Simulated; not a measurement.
in.yaml

```yaml
crystal:
  periodic: [false, false, false]
  atoms:
    - {symbol: Si, position_ang: [0.002367, 0.000000, 0.425322]}
    - {symbol: O, position_ang: [-0.018685, 0.000001, -0.915512]}
    - {symbol: H, position_ang: [1.474576, -0.000114, 0.675728]}
    - {symbol: H, position_ang: [-0.621874, 1.217950, 1.002618]}
    - {symbol: H, position_ang: [-0.622062, -1.217854, 1.002618]}
basis:
  gaussian: {orbitals: cc-pVDZ}
magnetization: {spin_polarized: false, initial_magnetization: 1}
correlation: {active_space: {ras: {orbitals: [6, 1, 34], electrons: 33, max_holes: 2, max_particles: 2}, fixed_orbitals: true}}
```

```sh
$ dft run in.yaml --threads 1 --pin off --events-out ev --progress --plain --max-ram 2393MiB
```

**Question.** How does this run end?

**Answer.** Stopped by an error. The input was made wrong on purpose (electron count of the space is wrong), so the run isn't a sound calculation of what was asked.
```
441 factors; integrals over basis functions are off by at most 9.3e-4 eV
mean field evaluation 1: about -9936.6375 eV, gradient 4.2e1 eV
mean field evaluation 2: about -9936.6444 eV, gradient 4.2e1 eV
mean field evaluation 4: about -9941.7371 eV, gradient 5.2e0 eV
mean field evaluation 8: about -9942.3973 eV, gradient 5.2e-1 eV
mean field evaluation 16: about -9936.9633 eV, gradient 3.4e1 eV
mean field evaluation 32: about -9942.3996 eV, gradient 1.2e-2 eV
mean field evaluation 64: about -9942.1315 eV, gradient 1.1e-4 eV
mean field evaluation 96: about -9942.3969 eV, gradient 5.2e-1 eV
mean field -9942.39963547 eV, -365.3764474029 hartree, gradient 6.3e-6 eV, S^2 0.750000; 9 other end points of the search recorded, 0 dependent functions left out
reference -9942.39963547 eV, -365.3764474029 hartree; 13, 12 occupied and 34, 35 virtual orbitals, 441 factors
Error: 33 electrons in 41 orbitals form no window around the highest filled level of the reference
```

Time and hardware: the run behind this (5 atoms in its input) lasted 0.99 s of wall time on one thread of Arm Neoverse V1. The host was shared, and the program was a development build.
